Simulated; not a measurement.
Relaxation of C$_{2}$H$_{5}$FO$_{2}$ (10 atoms, charge 0, multiplicity 1), to a largest force component of 0.02 eV/Å in at most 40 steps.

The calculation used an electronic-structure code, RKS PBE0/6-31G.

```xyz
10
Properties=species:S:1:pos:R:3
C -0.198 0.156 -1.838
F 0.964 -0.154 -1.173
H -0.997 -0.442 -1.402
H -0.053 -0.072 -2.895
H -0.390 1.219 -1.686
O 1.062 -0.333 1.758
C -0.197 -0.095 2.046
O -1.063 0.164 1.261
H 1.225 -0.280 0.794
H -0.352 -0.163 3.135
```

Problem. Where does it end, and by what steps?

Solution. It converged. The force dipped under the threshold on the way, but the program's further checks kept it going. Limits of this set-up: no polarisation functions. After 16 steps the energy has fallen by 0.271 eV; H3 moved furthest, 0.75 Å.

| step | energy less start (eV) | largest force component (eV/Å) | accepted |
| --- | --- | --- | --- |
| 0 | 0.0000 | 2.771 | yes |
| 1 | -0.2008 | 1.075 | yes |
| 2 | -0.2124 | 0.884 | yes |
| 3 | -0.2204 | 0.818 | yes |
| 4 | -0.2522 | 0.232 | yes |
| 5 | -0.2544 | 0.429 | yes |
| 6 | -0.2661 | 0.092 | yes |
| 7 | -0.2676 | 0.061 | yes |
| 8 | -0.2664 | 0.283 | no |
| 9 | -0.2692 | 0.057 | yes |
| 10 | -0.2705 | 0.024 | yes |
| 11 | -0.2695 | 0.187 | no |
| 12 | -0.2678 | 0.255 | no |
| 13 | -0.2707 | 0.011 | yes |
| 14 | -0.2709 | 0.092 | yes |
| 15 | -0.2712 | 0.029 | yes |
| 16 | -0.2713 | 0.002 | yes |

```xyz
10
Properties=species:S:1:pos:R:3
C -0.153 0.236 -1.741
F 1.127 0.071 -1.072
H -0.926 0.170 -0.976
H -0.237 -0.565 -2.475
H -0.140 1.212 -2.223
O 1.022 -0.258 1.582
C -0.260 -0.245 1.985
O -1.242 -0.104 1.254
H 1.128 -0.140 0.600
H -0.320 -0.377 3.066
```

Whether the end is a true minimum wasn't checked by a vibrational analysis.

Run time: 55 s on 1 thread of AMD EPYC 7R43 64-Core Processor (Zen 3) (shared host), peak memory 0.13 GiB.
